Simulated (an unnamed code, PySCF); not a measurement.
Pair of molecules: C2H4 (SMILES C=C) (first 6 atoms) with C2H2 (SMILES C#C); geometry from B3LYP-D3(BJ)/def2-TZVP, rigid monomers moved along the line of their centres of mass till C2···H9 is 3.19 Å.
(charge 0, multiplicity 1):
```
atom    x (Å)    y (Å)    z (Å)
----  -------  -------  -------
C     -0.3878  -0.5642  -0.4190
C      0.3435   0.5412  -0.4330
H      0.0664  -1.5477  -0.4226
H     -1.4705  -0.5308  -0.4056
H     -0.1107   1.5247  -0.4318
H      1.4262   0.5077  -0.4487
C      0.0309   0.0153   3.7594
C      0.0462   0.0236   4.9568
H      0.0183   0.0066   2.6941
H      0.0588   0.0323   6.0192
```

Interaction energies are E(AB) − E(A) − E(B) at the monomers' geometry in the complex; basis-set methods are counterpoise corrected. Rows marked so take none.

Correlated levels freeze the cores. CBS(a, b) extrapolates the correlation energy as X⁻³ and adds the Hartree–Fock energy of set b. Rows in 6-311+G**, 6-31G*, STO-3G carry no dispersion term and start afresh at each structure (6-31G* with six Cartesian d functions).

The values were computed with the unnamed code; PySCF for 6-311+G** rows, 6-31G* rows, STO-3G rows, the dispersion terms. Each number belongs to the level named beside it.

```csv
level,interaction energy (kcal/mol)
HF/STO-3G (no counterpoise),-0.32
HF/6-31G* (no counterpoise),-1.42
r2SCAN-D3(BJ)/def2-TZVPPD,-1.24
B3LYP/6-311+G** (no counterpoise),-0.74
PBE0-D3(BJ)/def2-TZVPPD,-1.49
wB97M-V/def2-TZVPPD,-1.23
"MP2/CBS(aug-cc-pVDZ, aug-cc-pVTZ)",-1.34
SCS-MP2/aug-cc-pVDZ,-1.03
SCS-MP2/aug-cc-pVTZ,…
```

Task: Complete the blanks.

Result: 
- SCS-MP2/aug-cc-pVTZ, interaction energy (kcal/mol): -1.10
